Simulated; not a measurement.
A nudged elastic band was laid between two geometries of H$_{4}$OSi (6 atoms, charge 0, multiplicity 1).

All numbers below come from RKS PBE0/cc-pVDZ.

| Item | Value |
| --- | --- |
| movable images | 8 |
| climbing image | no |
| spring | 5.0 eV/Å² |
| optimiser | quadratic models (default) |
| start path | through a guess of the saddle point |
| force threshold | 0.05 eV/Å |
| iteration limit | 60 |
| end points | relaxed |

Initial state:

```xyz
6
Properties=species:S:1:pos:R:3
Si 0.299 -0.021 0.075
O 0.608 -0.114 1.732
H -0.178 -0.171 2.287
H 1.641 0.055 -0.572
H -0.507 1.196 -0.278
H -0.442 -1.226 -0.426
```

Final state:

```xyz
6
Properties=species:S:1:pos:R:3
Si 0.039 0.196 -0.741
O 0.954 0.160 1.146
H 0.399 -0.327 1.773
H 1.782 -0.336 1.084
H -1.028 1.112 -0.122
H -0.725 -1.087 -0.322
```

**Question.** Which bonds break or form, and what moves?

**Answer.** Bonds broken: Si1–H4. Bonds formed: O2–H4.

**Question.** What energy profile does the band end with?

**Answer.** It converged. The highest image is number 6 of 0 to 9, 2.83 eV above the first end and 0.73 eV above the last; the last end lies 2.11 eV above the first. Beside the main top the profile has a ripple of under 15 meV (maxima at images 1, 6), which may be a very shallow well or noise. Neighbouring images differ by up to 1.8 eV, so the band resolves the path poorly. No image climbed, so the highest image needn't sit at the top of the path. The orbitals stay closed-shell, which can raise the energy where a bond breaks towards radicals; this wasn't checked here.

```
image  path coordinate (Å)  energy (eV)  Si1–H4 (Å)  O2–H4 (Å)
    0                 0.00         0.00        1.49       2.53
    1                 0.47         0.02        1.50       2.58
    2                 0.95         0.01        1.50       2.65
    3                 1.43         0.04        1.50       2.54
    4                 1.90         0.75        1.49       2.12
    5                 2.38         2.58        1.52       1.60
    6                 2.85         2.83        1.74       1.09
    7                 3.33         2.24        2.24       0.97
    8                 3.80         2.12        2.55       0.97
    9                 4.28         2.11        2.58       0.97
```

**Question.** What is the geometry of the highest image?

**Answer.** 
```xyz
6
Properties=species:S:1:pos:R:3
Si 0.143 -0.017 -0.450
O 0.699 0.200 1.490
H 0.694 -0.640 1.982
H 1.439 0.040 0.704
H -0.664 1.254 -0.554
H -0.890 -1.120 -0.354
```

Time of the run: 35 s on 1 thread of AMD EPYC 9R45 96-Core Processor (Zen 5) (shared host), peak memory 0.12 GiB.
